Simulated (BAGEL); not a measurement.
## Worked example: vertical ionisation energy of C4H9Cl (2-chlorobutane)

The species is C4H9Cl (14 atoms), meant as a singlet with charge 0. SMILES: `CCC(C)Cl`. Geometry: relaxed at PBE0-D4/def2-TZVP. This is one conformer, not always the lowest.

Both states at this one shape; open shells run unrestricted unless said. 1 Eh = 27.2114 eV.

| level | program | singlet C4H9Cl (Eh) | doublet C4H9Cl+ (Eh) | HOMO of the first (eV) |
| --- | --- | --- | --- | --- |
| HF/def2-SVPD (density fitting with tzvpp-jkfit), open shells restricted | BAGEL | -615.977328 | -615.608622 | -11.61 |
| HF/def2-TZVP (density fitting with tzvpp-jkfit), open shells restricted | BAGEL | -616.289597 | -615.924156 | -11.55 |
| HF/def2-TZVPPD (density fitting with tzvpp-jkfit), open shells restricted | BAGEL | -616.293511 | -615.928412 | -11.57 |

Q: Work out the vertical ionisation energy at each level.

A: 
1. HF/def2-SVPD (density fitting with tzvpp-jkfit), open shells restricted: -615.608622 − (-615.977328) = 0.368706 Eh = 10.03 eV; −ε(HOMO) = 11.61 eV.
2. HF/def2-TZVP (density fitting with tzvpp-jkfit), open shells restricted: -615.924156 − (-616.289597) = 0.365441 Eh = 9.94 eV; −ε(HOMO) = 11.55 eV.
3. HF/def2-TZVPPD (density fitting with tzvpp-jkfit), open shells restricted: -615.928412 − (-616.293511) = 0.365099 Eh = 9.93 eV; −ε(HOMO) = 11.57 eV.

No measured value is set beside it here; the levels span 9.93 to 10.03 eV. In Hartree–Fock, −ε(HOMO) (Koopmans) exceeds the difference of totals by the orbital relaxation of the ion.

Run times: 6 timed runs behind this (inputs of 14 atoms) took 3.9 s to 1.9 min of wall time each (median 23 s), on one thread of Intel Xeon at 2.3 GHz. Launch command of the longest: `BAGEL_NUM_THREADS=1 BAGEL hf.json > hf.out`. The hosts were shared, so the times are rough.
